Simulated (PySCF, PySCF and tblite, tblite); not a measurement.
# C₄H₆O: conformers and averaged spectra

Aim: find the conformers of C₄H₆O (`C=C(C)C=O`), weigh them, and average their properties.

Computed with tblite 0.8.0 (tight binding) and PySCF 2.14.0 (DFT, with response routines of our own); each step states its level. Atoms count from 0 throughout.

### 1 The starting structure

11 atoms, charge 0, multiplicity 1; geometry from: MMFF94s geometry.

Bonds of the start (Å): C0–C1 1.33, C0–H5 1.10, C0–H6 1.09, C1–C2 1.49, C1–C3 1.49, C2–H7 1.09, C2–H8 1.10, C2–H9 1.09, C3–H10 1.09, C3–O4 1.23.

### 2 GFN2-xTB relaxation, conformer 1

Job settings and geometry (Å):

```
{"job": {"xc": "GFN2-xTB", "basis": "xTB", "kind": "relax"}, "charge": 0, "multiplicity": 1}
C     -0.572100     1.366500     0.034100
C      0.012700     0.174000    -0.004900
C     -0.699800    -1.138500    -0.056400
C      1.501800     0.125300     0.028900
O      2.124800    -0.938100     0.020600
H     -1.668700     1.452000     0.010300
H     -0.021900     2.302800     0.078300
H     -0.463900    -1.746600     0.817300
H     -1.789900    -0.997100    -0.078600
H     -0.433100    -1.687400    -0.958900
H      2.015500     1.089800     0.083400
```

Command:

```sh
OMP_NUM_THREADS=1 python ens_run.py task.json out
```

The driver reads the study from task.json and runs its stages one after another.

The log of the run:

```text
step      E/eV     max force
  0    -425.35175    2.307
  1    -425.37155    2.506
  2    -425.41095    0.243
  3    -425.41456    0.171
  4    -425.41915    0.150
  5    -425.42064    0.134
  6    -425.42158    0.070
  7    -425.42206    0.049
  8    -425.42227    0.030
  9    -425.42227    0.030
 10    -425.42233    0.034
 11    -425.42241    0.027
 12    -425.42247    0.024
 13    -425.42251    0.021
 14    -425.42253    0.017
 15    -425.42255    0.017
 16    -425.42258    0.016
 17    -425.42261    0.014
 18    -425.42263    0.010
 19    -425.42264    0.009
 20    -425.42265    0.010
 21    -425.42266    0.009
 22    -425.42266    0.007
 23    -425.42267    0.004
 24    -425.42267    0.003
```

Relaxing gained 0.071 eV and moved the atoms by 0.02 Å on average (rms).

GFN2-xTB relaxation, conformer 2:

Job settings and geometry (Å):

```
{"job": {"xc": "GFN2-xTB", "basis": "xTB", "kind": "relax"}, "charge": 0, "multiplicity": 1}
C     -0.434400    -1.406600    -0.221300
C     -0.125400    -0.114800    -0.018300
C      1.276300     0.421300    -0.093900
C     -1.198900     0.856700     0.331100
O     -2.380700     0.543200     0.454600
H      0.302800    -2.144600    -0.478800
H     -1.470200    -1.747600    -0.147200
H      1.330100     1.209400    -0.859500
H      1.575000     0.855000     0.862700
H      1.989600    -0.353300    -0.352500
H     -0.858700     1.883900     0.497200
```

The log of the run:

```text
step      E/eV     max force
  0    -425.35651    1.882
  1    -425.36886    2.176
  2    -425.39539    0.211
  3    -425.39764    0.141
  4    -425.40011    0.112
  5    -425.40073    0.089
  6    -425.40164    0.074
  7    -425.40210    0.051
  8    -425.40227    0.027
  9    -425.40227    0.027
 10    -425.40232    0.022
 11    -425.40240    0.031
 12    -425.40244    0.025
 13    -425.40248    0.023
 14    -425.40253    0.021
 15    -425.40258    0.025
 16    -425.40267    0.033
 17    -425.40273    0.024
 18    -425.40276    0.010
 19    -425.40277    0.008
 20    -425.40277    0.007
 21    -425.40278    0.004
 22    -425.40278    0.003
```

Gain 0.046 eV; displacement 0.02 Å root mean square.

### 3 DFT optimisation, start 1: PBE0-D3(BJ)/def2-SVP

Job settings and geometry (Å):

```
{"job": {"kind": "geom", "xc": "PBE0", "basis": "def2-SVP", "d3": "d3bj", "grid": 1, "maxiter": 40}, "charge": 0, "multiplicity": 1}
C     -0.582325     1.363465     0.031365
C      0.014958     0.173203     0.004275
C     -0.713195    -1.130357    -0.057355
C      1.485549     0.094874     0.034891
O      2.143296    -0.793958    -0.441025
H     -1.654593     1.463231     0.010132
H     -0.015852     2.279130     0.075411
H     -0.444614    -1.740464     0.803612
H     -1.789047    -0.982772    -0.075680
H     -0.406467    -1.677974    -0.947100
H      1.967192     0.950185     0.550064
```

The log of the run:

```text
step      E/eV     max force
  0     -6280.17926   0.7526
  1     -6280.26265   0.7167
  2     -6280.27942   1.3644
  3     -6280.26646   1.0531
  4     -6280.30017   0.4330
  5     -6280.31200   0.1522
  6     -6280.31534   0.4498
  7     -6280.31728   0.1562
  8     -6280.31796   0.0924
  9     -6280.31838   0.0730
 10     -6280.31847   0.0191
```

It took 33 s on 1 thread of Arm Neoverse V1, shared host; peak memory 0.4 GiB.

The energy fell by 0.139 eV, and the atoms moved 0.19 Å (root mean square).

### 4 DFT optimisation, start 2: PBE0-D3(BJ)/def2-SVP

Job settings and geometry (Å):

```
{"job": {"kind": "geom", "xc": "PBE0", "basis": "def2-SVP", "d3": "d3bj", "grid": 1, "maxiter": 40}, "charge": 0, "multiplicity": 1}
C     -0.434783    -1.403539    -0.224546
C     -0.123713    -0.125960    -0.009462
C      1.264243     0.426056    -0.094319
C     -1.193614     0.830116     0.333958
O     -2.219953     0.557686     0.901329
H      0.303732    -2.144598    -0.479165
H     -1.458342    -1.730477    -0.146206
H      1.311503     1.210981    -0.848252
H      1.554702     0.863950     0.859972
H      1.975888    -0.352641    -0.353690
H     -0.979526     1.871030     0.018130
```

The log of the run:

```text
step      E/eV     max force
  0     -6280.09809   0.6261
  1     -6280.15293   0.7463
  2     -6280.15903   1.4507
  3     -6280.10469   1.7322
  4     -6280.17173   0.2171
  5     -6280.17699   0.1851
  6     -6280.18013   0.4671
  7     -6280.18374   0.2436
  8     -6280.18640   0.0444
  9     -6280.18787   0.3618
 10     -6280.18886   0.0964
 11     -6280.18906   0.0176
```

It took 35 s on 1 thread of Arm Neoverse V1, shared host; peak memory 0.4 GiB.

Relaxing gained 0.091 eV and moved the atoms by 0.19 Å on average (rms).

### 5 Shieldings, conformer 1: PBE0/pcSseg-1

Job settings and geometry (Å):

```
{"job": {"xc": "PBE0", "basis": "pcSseg-1", "kind": "nmr", "pop": true}, "charge": 0, "multiplicity": 1}
C     -0.580382     1.368080     0.107946
C      0.001851     0.163436     0.016114
C     -0.714498    -1.140927    -0.104168
C      1.482694     0.113027     0.025277
O      2.122356    -0.903007    -0.082822
H     -1.666586     1.491390     0.097804
H      0.026781     2.274968     0.194413
H     -0.474795    -1.789664     0.752817
H     -1.802778    -1.005516    -0.155402
H     -0.374222    -1.682827    -0.999754
H      1.984481     1.109603     0.136366
```

The log of the run:

```text
coarse grid: 9152 points
cycle   1  E = -230.7784667924  dE =  5.867e-01  |g| = 7.510e-01  |ddm| = 2.914e+00
cycle   2  E = -230.3809282278  dE =  3.975e-01  |g| = 1.595e+00  |ddm| = 2.625e+00
cycle   3  E = -230.8897829415  dE = -5.089e-01  |g| = 1.385e-01  |ddm| = 2.106e+00
cycle   4  E = -230.8939199316  dE = -4.137e-03  |g| = 6.372e-02  |ddm| = 1.821e-01
cycle   5  E = -230.8948793922  dE = -9.595e-04  |g| = 1.840e-02  |ddm| = 7.289e-02
cycle   6  E = -230.8949551928  dE = -7.580e-05  |g| = 6.980e-03  |ddm| = 1.905e-02
cycle   7  E = -230.8949668737  dE = -1.168e-05  |g| = 1.780e-03  |ddm| = 6.740e-03
cycle   8  E = -230.8949675335  dE = -6.597e-07  |g| = 4.736e-04  |ddm| = 2.582e-03
final grid: 88272 points
cycle   9  E = -230.9349988653  dE = -8.392e-06  |g| = 1.136e-02  |ddm| = 2.377e-02
cycle  10  E = -230.9349276466  dE =  7.122e-05  |g| = 2.230e-02  |ddm| = 2.775e-02
cycle  11  E = -230.9350245316  dE = -9.689e-05  |g| = 2.089e-03  |ddm| = 2.030e-02
cycle  12  E = -230.9350254989  dE = -9.673e-07  |g| = 1.958e-04  |ddm| = 1.784e-03
cycle  13  E = -230.9350255051  dE = -6.139e-09  |g| = 1.117e-04  |ddm| = 2.796e-04
cycle  14  E = -230.9350255078  dE = -2.751e-09  |g| = 3.575e-05  |ddm| = 1.033e-04
cycle  15  E = -230.9350255082  dE = -3.414e-10  |g| = 7.553e-06  |ddm| = 4.180e-05
converged SCF energy = -230.9350255082

GIAO shielding tensors (ppm)
atom      isotropic    diamagn.    paramagn.     s11        s22        s33       span
  0 C       42.743     254.510    -211.767    -75.905     49.647    154.487    230.392
  1 C       29.434     263.933    -234.499    -82.189     19.776    150.716    232.905
  2 C      167.078     245.852     -78.774    156.477    162.936    181.821     25.345
  3 C      -12.345     246.321    -258.667    -99.398    -15.262     77.624    177.022
  4 O     -353.377     399.439    -752.816   -995.238   -420.308    355.415   1350.653
  5 H       24.779      30.657      -5.879     21.116     24.654     28.565      7.449
  6 H       25.247      30.646      -5.399     21.762     25.413     28.565      6.803
  7 H       29.321      28.963       0.358     25.845     27.057     35.062      9.218
  8 H       29.653      29.846      -0.193     25.682     28.926     34.349      8.667
  9 H       29.192      29.067       0.125     25.473     27.293     34.811      9.338
 10 H       21.808      28.728      -6.920     20.540     21.254     23.630      3.090
```

Run time: 7.4 s. Hardware: 1 thread of Arm Neoverse V1, shared host; peak memory 0.55 GiB.

This run: HOMO -7.53 eV, LUMO -1.70 eV; dipole 2.89 D.

### 6 Single-point energy, conformer 1: PBE0/def2-TZVP

The job, as its differences from that of step 5:

```diff
@@ -1,2 +1,2 @@
-{"job": {"xc": "PBE0", "basis": "pcSseg-1", "kind": "nmr", "pop": true}, "charge": 0, "multiplicity": 1}
+{"job": {"xc": "PBE0", "basis": "def2-TZVP", "kind": "sp"}, "charge": 0, "multiplicity": 1}
 C     -0.580382     1.368080     0.107946
```

The log of the run:

```text
coarse grid: 9152 points
cycle   1  E = -230.9355116295  dE =  5.811e-01  |g| = 7.690e-01  |ddm| = 2.474e+00
cycle   2  E = -230.5076298555  dE =  4.279e-01  |g| = 1.653e+00  |ddm| = 3.842e+00
cycle   3  E = -231.0503404907  dE = -5.427e-01  |g| = 1.508e-01  |ddm| = 3.238e+00
cycle   4  E = -231.0551094416  dE = -4.769e-03  |g| = 7.063e-02  |ddm| = 1.591e-01
cycle   5  E = -231.0562805764  dE = -1.171e-03  |g| = 1.958e-02  |ddm| = 7.316e-02
cycle   6  E = -231.0563652944  dE = -8.472e-05  |g| = 7.428e-03  |ddm| = 1.678e-02
cycle   7  E = -231.0563785501  dE = -1.326e-05  |g| = 1.949e-03  |ddm| = 7.757e-03
cycle   8  E = -231.0563793539  dE = -8.038e-07  |g| = 5.144e-04  |ddm| = 3.234e-03
final grid: 88272 points
cycle   9  E = -231.0467982809  dE = -3.636e-05  |g| = 1.079e-02  |ddm| = 7.210e-02
cycle  10  E = -231.0467362135  dE =  6.207e-05  |g| = 2.093e-02  |ddm| = 2.457e-02
cycle  11  E = -231.0468207868  dE = -8.457e-05  |g| = 2.255e-03  |ddm| = 1.960e-02
cycle  12  E = -231.0468218539  dE = -1.067e-06  |g| = 2.355e-04  |ddm| = 2.375e-03
cycle  13  E = -231.0468218643  dE = -1.037e-08  |g| = 1.279e-04  |ddm| = 2.960e-04
cycle  14  E = -231.0468218678  dE = -3.532e-09  |g| = 3.534e-05  |ddm| = 9.186e-05
cycle  15  E = -231.0468218681  dE = -2.951e-10  |g| = 1.278e-05  |ddm| = 4.409e-05
converged SCF energy = -231.0468218681
```

It took 6.6 s on 1 thread of Arm Neoverse V1, shared host; peak memory 0.8 GiB.

This run: HOMO -7.53 eV, LUMO -1.73 eV; dipole 2.90 D.

### 7 Shieldings, conformer 2: PBE0/pcSseg-1

Job settings and geometry (Å):

```
{"job": {"xc": "PBE0", "basis": "pcSseg-1", "kind": "nmr", "pop": false}, "charge": 0, "multiplicity": 1}
C     -0.436302    -1.421920    -0.164895
C     -0.114071    -0.131040    -0.005822
C      1.264432     0.434113    -0.148135
C     -1.204041     0.827129     0.339489
O     -2.359958     0.531245     0.504913
H      0.310421    -2.178515    -0.418694
H     -1.476527    -1.733948    -0.038419
H      1.296136     1.209525    -0.931200
H      1.593865     0.915540     0.787295
H      1.995900    -0.342807    -0.407549
H     -0.869718     1.893280     0.440766
```

The log of the run:

```text
coarse grid: 9152 points
cycle   1  E = -230.7717885442  dE =  5.791e-01  |g| = 7.565e-01  |ddm| = 2.909e+00
cycle   2  E = -230.3821186816  dE =  3.897e-01  |g| = 1.596e+00  |ddm| = 2.521e+00
cycle   3  E = -230.8845342050  dE = -5.024e-01  |g| = 1.365e-01  |ddm| = 1.993e+00
cycle   4  E = -230.8886336711  dE = -4.099e-03  |g| = 5.782e-02  |ddm| = 1.734e-01
cycle   5  E = -230.8894338573  dE = -8.002e-04  |g| = 1.160e-02  |ddm| = 6.273e-02
cycle   6  E = -230.8894584758  dE = -2.462e-05  |g| = 4.822e-03  |ddm| = 9.158e-03
cycle   7  E = -230.8894632691  dE = -4.793e-06  |g| = 1.884e-03  |ddm| = 4.949e-03
final grid: 88272 points
cycle   8  E = -230.9300368925  dE = -3.771e-06  |g| = 1.231e-02  |ddm| = 2.226e-02
cycle   9  E = -230.9299527266  dE =  8.417e-05  |g| = 2.424e-02  |ddm| = 3.034e-02
cycle  10  E = -230.9300672186  dE = -1.145e-04  |g| = 2.076e-03  |ddm| = 2.143e-02
cycle  11  E = -230.9300681532  dE = -9.346e-07  |g| = 2.861e-04  |ddm| = 1.574e-03
cycle  12  E = -230.9300681693  dE = -1.605e-08  |g| = 1.590e-04  |ddm| = 3.785e-04
cycle  13  E = -230.9300681756  dE = -6.285e-09  |g| = 3.076e-05  |ddm| = 1.513e-04
cycle  14  E = -230.9300681758  dE = -2.211e-10  |g| = 6.664e-06  |ddm| = 3.524e-05
converged SCF energy = -230.9300681758

GIAO shielding tensors (ppm)
atom      isotropic    diamagn.    paramagn.     s11        s22        s33       span
  0 C       52.249     253.417    -201.168    -58.706     51.124    164.329    223.035
  1 C       38.363     263.597    -225.234    -79.388     44.909    149.568    228.956
  2 C      163.849     246.639     -82.790    153.398    154.573    183.578     30.180
  3 C       -9.483     246.500    -255.983    -97.528    -16.185     85.264    182.792
  4 O     -341.512     398.697    -740.209   -974.322   -423.072    372.858   1347.180
  5 H       25.604      30.668      -5.064     22.948     25.030     28.832      5.884
  6 H       24.629      30.506      -5.877     22.589     23.339     27.958      5.369
  7 H       29.180      28.927       0.253     26.029     26.595     34.917      8.888
  8 H       29.190      28.925       0.265     26.033     26.605     34.933      8.901
  9 H       29.232      29.637      -0.404     25.690     28.605     33.402      7.711
 10 H       21.765      28.482      -6.717     20.059     21.673     23.565      3.506
```

Run time: 6.2 s. Hardware: 1 thread of Arm Neoverse V1, shared host; peak memory 0.58 GiB.

Key values: HOMO -7.52 eV, LUMO -1.79 eV; dipole 2.96 D.

### 8 Single-point energy, conformer 2: PBE0/def2-TZVP

The job, as its differences from that of step 7:

```diff
@@ -1,2 +1,2 @@
-{"job": {"xc": "PBE0", "basis": "pcSseg-1", "kind": "nmr", "pop": false}, "charge": 0, "multiplicity": 1}
+{"job": {"xc": "PBE0", "basis": "def2-TZVP", "kind": "sp"}, "charge": 0, "multiplicity": 1}
 C     -0.436302    -1.421920    -0.164895
```

The log of the run:

```text
coarse grid: 9152 points
cycle   1  E = -230.9276471593  dE =  5.747e-01  |g| = 7.755e-01  |ddm| = 2.482e+00
cycle   2  E = -230.5069922533  dE =  4.207e-01  |g| = 1.656e+00  |ddm| = 3.891e+00
cycle   3  E = -231.0443680458  dE = -5.374e-01  |g| = 1.485e-01  |ddm| = 3.261e+00
cycle   4  E = -231.0490544690  dE = -4.686e-03  |g| = 6.489e-02  |ddm| = 1.474e-01
cycle   5  E = -231.0500560998  dE = -1.002e-03  |g| = 1.236e-02  |ddm| = 5.643e-02
cycle   6  E = -231.0500839700  dE = -2.787e-05  |g| = 4.929e-03  |ddm| = 8.775e-03
cycle   7  E = -231.0500887451  dE = -4.775e-06  |g| = 2.005e-03  |ddm| = 4.919e-03
final grid: 88272 points
cycle   8  E = -231.0412105800  dE = -2.994e-05  |g| = 1.192e-02  |ddm| = 6.839e-02
cycle   9  E = -231.0411336017  dE =  7.698e-05  |g| = 2.321e-02  |ddm| = 2.847e-02
cycle  10  E = -231.0412385090  dE = -1.049e-04  |g| = 2.239e-03  |ddm| = 2.211e-02
cycle  11  E = -231.0412395179  dE = -1.009e-06  |g| = 3.777e-04  |ddm| = 1.895e-03
cycle  12  E = -231.0412395423  dE = -2.442e-08  |g| = 2.363e-04  |ddm| = 4.458e-04
cycle  13  E = -231.0412395565  dE = -1.422e-08  |g| = 3.546e-05  |ddm| = 1.679e-04
cycle  14  E = -231.0412395568  dE = -2.842e-10  |g| = 1.014e-05  |ddm| = 4.372e-05
converged SCF energy = -231.0412395568
```

Run time: 6.4 s. Hardware: 1 thread of Arm Neoverse V1, shared host; peak memory 0.79 GiB.

In short: HOMO -7.51 eV, LUMO -1.84 eV; dipole 2.97 D.

### 9 Averages: properties at PBE0/pcSseg-1

Job settings and geometry (Å):

```
{"job": {"study": "conf", "smiles": "C=C(C)C=O", "search": {"seed": 4875, "n_embed": 90, "ff_keep": 14, "window": 4.0, "nmax": 5, "temps": [180, 230, 298.15, 330, 400], "t_ref": 298.15, "order": 0.0005, "geom": true}, "level": {"nmr": {"xc": "PBE0", "basis": "pcSseg-1"}, "sp": {"xc": "PBE0", "basis": "def2-TZVP"}}, "kind": "conf"}, "charge": 0, "multiplicity": 1}
C     -0.580382     1.368080     0.107946
C      0.001851     0.163436     0.016114
C     -0.714498    -1.140927    -0.104168
C      1.482694     0.113027     0.025277
O      2.122356    -0.903007    -0.082822
H     -1.666586     1.491390     0.097804
H      0.026781     2.274968     0.194413
H     -0.474795    -1.789664     0.752817
H     -1.802778    -1.005516    -0.155402
H     -0.374222    -1.682827    -0.999754
H      1.984481     1.109603     0.136366
```

The log of the run:

```text
conformer  sym    E(xTB)   E(DFT)   G(298.15 K)  weight  dipole/D
    1     Cs      0.000    0.000    0.000   0.9976    2.903
    2     Cs      0.426    3.524    3.570   0.0024    2.970

mean shielding (ppm) by class
class atoms           180 K      230 K   298.15 K      330 K      400 K
  0 C  0             42.743     42.747     42.766     42.784     42.851
  1 C  1             29.435     29.438     29.456     29.473     29.536
  2 C  2            167.078    167.077     167.07    167.064    167.041
  3 C  3            -12.345    -12.344    -12.339    -12.333    -12.313
  4 O  4           -353.376   -353.372   -353.348   -353.325   -353.241
  5 H  5             24.779     24.779     24.781     24.782     24.788
  6 H  6             25.247     25.246     25.245     25.244      25.24
  7 H  7,8,9         29.389     29.389     29.388     29.388     29.386
  8 H  10            21.808     21.808     21.808     21.808     21.808
```

It took 28 s on 1 thread of Arm Neoverse V1, shared host. This counts the runs that the step sums up.

The search (ETKDG and KDG, MMFF94s, GFN2-xTB) embedded 90 structures, kept 2 distinct ones after the force field and 2 after xTB; 2 were carried on (window 4.0 kcal/mol at the search's own energies). Energies: PBE0/def2-TZVP with D3(BJ).

The conformers at 298 K:

```tsv
no.	group	mirror pair	ΔE xTB	ΔE DFT	ΔG	weight (%)	μ (D)	C2–C1–C3–O4 (°)	A, B, C (GHz)
1	Cs	no	0.00	0.00	0.00	99.8	2.90	1	8.65, 4.42, 2.98
2	Cs	no	0.43	3.52	3.57	0.2	2.97	-179	9.54, 4.06, 2.90
```

Energies in kcal/mol. ΔG holds xTB vibrations and rotation, symmetry numbers and mirror pairs.

Weights (%) by temperature:

```tsv
no.	180 K	230 K	298 K	330 K	400 K
1	100.0	100.0	99.8	99.6	98.9
2	0.0	0.0	0.2	0.4	1.1
```

How the weights hang on the way they are made:

```tsv
scheme	1	2	mean μ (D)
DFT free energy	100	0	2.90
DFT energy, symmetry counted	100	0	2.90
DFT energy alone	100	0	2.90
xTB energy, symmetry counted	67	33	2.92
xTB free energy	69	31	2.92
lowest conformer only	100	0	2.90
equal weights	50	50	2.94
```

Shifts against references run at the same level (17O H2O 334.6, 13C TMS 184.4, 1H TMS 31.27 ppm of shielding), by class of atoms, at 298 K:

```tsv
atoms	environment	no. 1	no. 2	average
C3	aldehyde carbonyl carbon	196.8	193.9	196.7
C1	α carbon of a C=C–C=O unit	155.0	146.0	155.0
C0	β carbon of a C=C–C=O unit	141.7	132.2	141.6
C2	allylic methyl carbon	17.3	20.6	17.3
H10	hydrogen on an aldehyde carbonyl carbon	9.46	9.50	9.46
H5	hydrogen on a β carbon of a C=C–C=O unit	6.49	5.66	6.49
H6	hydrogen on a β carbon of a C=C–C=O unit	6.02	6.64	6.02
H7, H8, H9	hydrogen on an allylic methyl carbon	1.88	2.07	1.88
O4	aldehyde oxygen	687.9	676.1	687.9
```

Effective distances for nuclear Overhauser effects, ⟨r⁻⁶⟩^(−1/6) over all pairs of two classes (Å): H5···H6 1.87; H6···H10 2.28; H5···H7 2.91; H5···H10 3.67; H7···H10 3.95; H6···H7 3.99.

[end of part 1 of 4]
